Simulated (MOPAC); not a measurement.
# C4H4O (SMILES C#COC=C): PM6-ORG, part 2 of 2

MOPAC 23.2.5. The steps go on from the part before.

### 3 The doublet cation: the energy at PM6-ORG

mol.mop

```
PM6-ORG DISP DOUBLET 1SCF CHARGE=1 UHF AUX(PRECISION=9) THREADS=1
C4H4O, PM6-ORG

C 0.688551 1 2.019126 1 0.882002 1
C 0.879239 1 0.980175 1 0.290352 1
O 1.209058 1 -0.110347 1 -0.363746 1
C 0.204991 1 -1.037095 1 -0.591460 1
C -1.076143 1 -0.980900 1 -0.235168 1
H 0.536092 1 2.916105 1 1.389697 1
H 0.676033 1 -1.854368 1 -1.138512 1
H -1.756861 1 -1.785046 1 -0.481410 1
H -1.525664 1 -0.160165 1 0.308175 1
```

Run with:

```console
$ mopac mol.mop
```

mol.out:

```text
MOPAC v23.2.5
PM6-ORG CALCULATION RESULTS

 *  PM6-ORG    - The PM6-ORG Hamiltonian to be used
 *  DOUBLET    - SPIN STATE DEFINED AS A DOUBLET
 *  UHF        - UNRESTRICTED HARTREE-FOCK CALCULATION
 *
 *
 *
 *                 CHARGE ON SYSTEM = +1
 *
 *
 *
 *  1SCF       - DO 1 SCF AND THEN STOP
 *  THREADS=1  - MULTI-THREADING NOT USED
 *  AUX        - OUTPUT AUXILIARY INFORMATION
 *  DISP       - PRINT DISPERSION AND HYDROGEN BOND ENERGIES
PM6-ORG DISP DOUBLET 1SCF CHARGE=1 UHF AUX(PRECISION=9) THREADS=1
 C4H4O, PM6-ORG

   ATOM   CHEMICAL          X               Y               Z
  NUMBER   SYMBOL      (ANGSTROMS)     (ANGSTROMS)     (ANGSTROMS)

     1       C          0.68855100  *   2.01912600  *   0.88200200  *
     2       C          0.87923900  *   0.98017500  *   0.29035200  *
     3       O          1.20905800  *  -0.11034700  *  -0.36374600  *
     4       C          0.20499100  *  -1.03709500  *  -0.59146000  *
     5       C         -1.07614300  *  -0.98090000  *  -0.23516800  *
     6       H          0.53609200  *   2.91610500  *   1.38969700  *
     7       H          0.67603300  *  -1.85436800  *  -1.13851200  *
     8       H         -1.75686100  *  -1.78504600  *  -0.48141000  *
     9       H         -1.52566400  *  -0.16016500  *   0.30817500  *

          CARTESIAN COORDINATES

    NO.       ATOM           X           Y           Z

     1         C          0.6886      2.0191      0.8820
     2         C          0.8792      0.9802      0.2904
     3         O          1.2091     -0.1103     -0.3637
     4         C          0.2050     -1.0371     -0.5915
     5         C         -1.0761     -0.9809     -0.2352
     6         H          0.5361      2.9161      1.3897
     7         H          0.6760     -1.8544     -1.1385
     8         H         -1.7569     -1.7850     -0.4814
     9         H         -1.5257     -0.1602      0.3082

           Empirical Formula: C4 H4 O  =     9 atoms

      MOLECULAR POINT GROUP   :   Cs

 DOUBLET STATE CALCULATION

          UHF CALCULATION, NO. OF ALPHA ELECTRONS =   13
                           NO. OF BETA  ELECTRONS =   12

 -------------------------------------------------------------------------------
 PM6-ORG DISP DOUBLET 1SCF CHARGE=1 UHF AUX(PRECISION=9) THREADS=1
 C4H4O, PM6-ORG

     1SCF WAS SPECIFIED, SO BFGS WAS NOT USED
     SCF FIELD WAS ACHIEVED

                              PM6-ORG CALCULATION

          FINAL HEAT OF FORMATION =        262.11153 KCAL/MOL =    1096.67464 KJ/MOL

          TOTAL ENERGY            =     -18953.86705 KCAL/MOL = ELECTRONIC ENERGY + CORE-CORE REPULSION
          ENERGY OF ATOMS         =      19212.27361 KCAL/MOL
                              SUM =        258.40656 KCAL/MOL
          DISPERSION ENERGY       =         -9.90088 KCAL/MOL
          H - H CORRECTION ENERGY =          1.60589 KCAL/MOL
                              SUM =        250.11157 KCAL/MOL = FINAL HEAT OF FORMATION

     *    WARNING - An energy term is incorrect or missing!

     *    FINAL HEAT OF FORMATION     =    262.11153 KCAL/MOL
     *    SUM OF CONTRIBUTIONS TO HoF =    250.11157 KCAL/MOL
     *                     DIFFERENCE =     11.99996 KCAL/MOL

          TOTAL ENERGY            =       -821.91747 EV
          ELECTRONIC ENERGY       =      -2644.08095 EV
          CORE-CORE REPULSION     =       1822.16348 EV
          COSMO AREA              =        112.63 SQUARE ANGSTROMS
          COSMO VOLUME            =         96.92 CUBIC ANGSTROMS

          IONIZATION POTENTIAL    =         16.560098 EV
          ALPHA SOMO LUMO (EV)    =        -16.843 -5.582
          BETA  SOMO LUMO (EV)    =        -16.560 -8.810
          NO. OF ALPHA ELECTRONS  =         13
          NO. OF BETA  ELECTRONS  =         12
          MOLECULAR WEIGHT        =         68.0750         POINT GROUP:  Cs

          MOLECULAR DIMENSIONS (Angstroms)

            Atom       Atom       Distance
            H     8    H     6     5.55513
            H     9    H     7     2.96412
            H     8    O     3     0.00061

          SCF CALCULATIONS        =          1

          WALL-CLOCK TIME         =      0.023 SECONDS
          COMPUTATION TIME        =      0.020 SECONDS

   ATOM   CHEMICAL          X               Y               Z
  NUMBER   SYMBOL      (ANGSTROMS)     (ANGSTROMS)     (ANGSTROMS)

     1       C          0.68855100  *   2.01912600  *   0.88200200  *
     2       C          0.87923900  *   0.98017500  *   0.29035200  *
     3       O          1.20905800  *  -0.11034700  *  -0.36374600  *
     4       C          0.20499100  *  -1.03709500  *  -0.59146000  *
     5       C         -1.07614300  *  -0.98090000  *  -0.23516800  *
     6       H          0.53609200  *   2.91610500  *   1.38969700  *
     7       H          0.67603300  *  -1.85436800  *  -1.13851200  *
     8       H         -1.75686100  *  -1.78504600  *  -0.48141000  *
     9       H         -1.52566400  *  -0.16016500  *   0.30817500  *

                             CARTESIAN COORDINATES

   1    C        0.688551000     2.019126000     0.882002000
   2    C        0.879239000     0.980175000     0.290352000
   3    O        1.209058000    -0.110347000    -0.363746000
   4    C        0.204991000    -1.037095000    -0.591460000
   5    C       -1.076143000    -0.980900000    -0.235168000
   6    H        0.536092000     2.916105000     1.389697000
   7    H        0.676033000    -1.854368000    -1.138512000
   8    H       -1.756861000    -1.785046000    -0.481410000
   9    H       -1.525664000    -0.160165000     0.308175000

           Empirical Formula: C4 H4 O  =     9 atoms

      MOLECULAR POINT GROUP   :   Cs

          ALPHA EIGENVALUES
 -49.02243 -31.43610 -30.54362 -28.50684 -24.87677 -24.38157 -23.41031 -22.92605
 -20.94566 -19.98151 -17.87108 -17.34832 -16.84318  -5.58160  -5.28968  -4.20196
  -4.01523  -2.69032  -1.73928  -0.87079  -0.29902   0.03246   0.71364   1.16478

           BETA EIGENVALUES
 -45.49998 -31.23584 -30.36904 -28.32300 -24.60973 -24.18759 -23.19050 -21.41622
 -20.61322 -19.81913 -17.17563 -16.56010  -8.80983  -5.22259  -4.42054  -4.02847
  -3.21709  -2.56530  -1.67029  -0.78563  -0.30070   0.18430   0.84096   1.28042

              NET ATOMIC CHARGES AND DIPOLE CONTRIBUTIONS

  ATOM NO.   TYPE          CHARGE      No. of ELECS.   s-Pop       p-Pop
    1          C           0.210754        3.7892     1.09852     2.69073
    2          C          -0.011551        4.0116     0.98729     3.02427
    3          O           0.035896        5.9641     1.89038     4.07373
    4          C           0.190314        3.8097     1.06918     2.74051
    5          C           0.024856        3.9751     1.06117     2.91397
    6          H           0.160907        0.8391     0.83909
    7          H           0.144214        0.8558     0.85579
    8          H           0.135318        0.8647     0.86468
    9          H           0.109292        0.8907     0.89071
 DIPOLE           X         Y         Z       TOTAL
 POINT-CHG.    -1.953    -0.014     0.492     2.014
 HYBRID         0.282    -0.151    -0.151     0.354
 SUM           -1.670    -0.165     0.340     1.713

          ATOMIC ORBITAL ELECTRON POPULATIONS

     Atom    s        px        py        pz
    1  C   1.09852   0.89282   0.95617   0.84174
    2  C   0.98729   1.10084   0.92623   0.99720
    3  O   1.89038   1.40538   1.26082   1.40753
    4  C   1.06918   0.91928   0.87147   0.94976
    5  C   1.06117   0.99910   1.05341   0.86146
    6  H   0.83909
    7  H   0.85579
    8  H   0.86468
    9  H   0.89071

                    (SZ)    =    0.500000
                    (S**2)  =    0.870641

          ATOMIC ORBITAL SPIN POPULATIONS

    Atom   Total    s     px     py     pz
         Atomic
    1  C  0.4833  0.018  0.117  0.090  0.259
    2  C -0.2558 -0.022 -0.099 -0.046 -0.089
    3  O  0.4880  0.015  0.038  0.111  0.323
    4  C -0.2237 -0.017 -0.032 -0.056 -0.118
    5  C  0.5751  0.020  0.052  0.124  0.378
    6  H -0.0193 -0.019
    7  H  0.0082  0.008
    8  H -0.0282 -0.028
    9  H -0.0276 -0.028

 *                    *
 * JOB ENDED NORMALLY *
 *                    *

 TOTAL JOB TIME:             0.04 SECONDS

 == MOPAC DONE ==
```

Wall time 0.04 s (1 thread of Arm Neoverse N1, shared host).

### 4 What came out

The summary covers parts 1 to 2.

At PM6-ORG:

```
                                          quantity           value
                 run 2, PM6-ORG: heat of formation   47.4 kcal/mol
        run 2, PM6-ORG: lowest harmonic wavenumber        117 cm⁻¹
       run 2, PM6-ORG: highest harmonic wavenumber       3060 cm⁻¹
                 run 2, PM6-ORG: zero-point energy    164.3 kJ/mol
                      doublet cation: total energy    -30.20491 Eh
        doublet cation: HOMO energy (over α and β)       -16.56 eV
        doublet cation: LUMO energy (over α and β)        -8.81 eV
                 doublet cation: dispersion energy   -41.43 kJ/mol
                 doublet cation: heat of formation  262.1 kcal/mol
                              doublet cation: ⟨S²⟩           0.871
vertical ionisation energy (to the doublet cation)        9.312 eV
```

**Reading.** The vertical ionisation energy comes to 9.31 eV (215 kcal/mol). All 21 modes (run 2, PM6-ORG) are real, so the shape is a minimum at this level. ⟨S²⟩ (doublet cation) is 0.87 where a pure doublet has 0.75: the reference is spin-contaminated.
